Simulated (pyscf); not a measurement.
PySCF, gas phase, ωB97X-D3(BJ)/def2-SVP geometries. Correlated levels are frozen-core, on RHF or UHF. ΔMP2 is the change of the MP2 total energy from the triple- to the quadruple-zeta basis.

SMILES: CCC=N
```xyz
11

C      0.8282     0.0013    -1.0089
C      0.6965     0.9425     0.1921
C     -0.6913     0.9215     0.7854
N     -1.4776     1.9005     0.9656
H      1.8573    -0.0018    -1.3993
H      0.5717    -1.0341    -0.7314
H      0.1546     0.3052    -1.8259
H      0.9557     1.9773    -0.0907
H      1.4100     0.6358     0.9782
H     -1.0554    -0.0785     1.0893
H     -1.0306     2.7687     0.6429
```
Charge 0, spin multiplicity 1.

Problem. What is the homolytic dissociation enthalpy (298 K, CCSD(T)/def2-TZVPP + ΔMP2(QZVPP)) of the C–C bond of `[CH3][CH2][CH]=[NH]`, to CH₃• + •H₂C–CH=NH?

Solution. C–C to CH₃• + •H₂C–CH=NH: 331.0 kJ/mol. The radicals are drawn with the spin at the cut bond; how far it spreads was not checked. Other isomers of •H₂C–CH=NH were not searched in full and may lie lower. The CCSD(T) − MP2 part came from the unnamed code, without density fitting, on the same reference. A UHF reference is spin-contaminated (<S²> up to 0.97), which harms MP2 most.
